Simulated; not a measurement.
Input for the program: R-CCSD(T)/cc-pVTZ on C3H6 (SMILES C=CC), a point of a torsion scan.

Input:
```yaml
crystal:
  periodic: [false, false, false]
  atoms:
    - {symbol: C, position_ang: [0.54911240, -0.56658155, 1.76443899]}
    - {symbol: C, position_ang: [0.25792514, -0.22845944, 0.52221254]}
    - {symbol: C, position_ang: [-1.13292598, 0.03709342, 0.03221050]}
    - {symbol: H, position_ang: [-0.21706405, -0.67440050, 2.51526868]}
    - {symbol: H, position_ang: [1.55997080, -0.75016924, 2.08567726]}
    - {symbol: H, position_ang: [1.05017745, -0.12818106, -0.20766591]}
    - {symbol: H, position_ang: [-1.58101547, 0.86152518, 0.58557384]}
    - {symbol: H, position_ang: [-1.13563382, 0.28868909, -1.02458839]}
    - {symbol: H, position_ang: [-1.76334318, -0.83855091, 0.18128525]}
basis:
  gaussian:
    orbitals: cc-pVTZ
magnetization: {spin_polarized: false}
correlation: {method: ccsd_t, electrons: outside_noble_gas}
scf: {lower_state_search: off}
```

Program output:

```
WARN dft: RAYON_NUM_THREADS=1 ignored (pool sized by the plan → 1); use --threads N
Functional definition: HF
these checks for a lower state are left out or cut short: stability, starts, cluster_reference, orbital_swaps, neighbouring_geometries, increment
integrals: 0.55 GiB planned
970 factors; integrals over basis functions are off by at most 9.2e-4 eV
mean field: 0.36 GiB planned
mean field evaluation 1: about -3184.4187 eV, gradient 2.9e1 eV
mean field evaluation 2: about -3184.4200 eV, gradient 2.9e1 eV
mean field evaluation 4: about -3186.7831 eV, gradient 2.7e0 eV
mean field evaluation 8: about -3186.8101 eV, gradient 1.9e-1 eV
mean field -3186.81019886 eV, -117.1131147105 hartree, gradient 4.0e-6 eV, S^2 0.000000; 0 other end points of the search recorded, 0 dependent functions left out
3 core orbitals not correlated
reference -3186.81019886 eV, -117.1131147105 hartree; 9, 9 occupied and 162, 162 virtual orbitals, 970 factors
second order -13.85213764 eV of doubles, -0.00000000 eV of singles
coupled cluster: 1.55 GiB planned
cycle   1  -14.35962925 eV  change   -5.1e-1 eV  update   7.4e-2
cycle   2  -14.72322334 eV  change   -3.6e-1 eV  update   2.3e-2
cycle   3  -14.78326992 eV  change   -6.0e-2 eV  update   9.7e-3
cycle   4  -14.78181086 eV  change    1.5e-3 eV  update   2.7e-3
cycle   5  -14.78245740 eV  change   -6.5e-4 eV  update   7.8e-4
cycle   6  -14.78247275 eV  change   -1.5e-5 eV  update   2.2e-4
cycle   7  -14.78245580 eV  change    1.7e-5 eV  update   6.0e-5
cycle   8  -14.78246861 eV  change   -1.3e-5 eV  update   2.5e-5
cycle   9  -14.78246665 eV  change    2.0e-6 eV  update   7.3e-6
perturbative correction -0.60735267 eV, -0.0223197990 hartree
Total energy: -3202.20001818 eV, -117.6786801391 hartree
Checks for a lower state left out: stability, starts, cluster_reference, orbital_swaps, neighbouring_geometries, increment
```

Self-consistency was reached.

Cost: about 19 core-seconds (a rough figure).
